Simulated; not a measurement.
1T (CdI2-type) CdI₂ was calculated with r²SCAN+rVV10 (PAW).

Run with plane-wave cutoff 600 eV, 12×12×6 k mesh (along the axes of the cell as run), finite displacements, scalar-relativistic PAW data made under PBE.

Computed at the level's own relaxed cell.

Harmonic phonon frequencies (cm⁻¹; i marks an imaginary mode; at Γ without the LO shift):

```csv
q point,frequencies
Γ,0 0 0 58 58 85 85 112 135
M,43 45 54 71 80 100 108 111 135
A,17 17 32 52 52 88 88 106 151
```

No imaginary mode appears at these points.
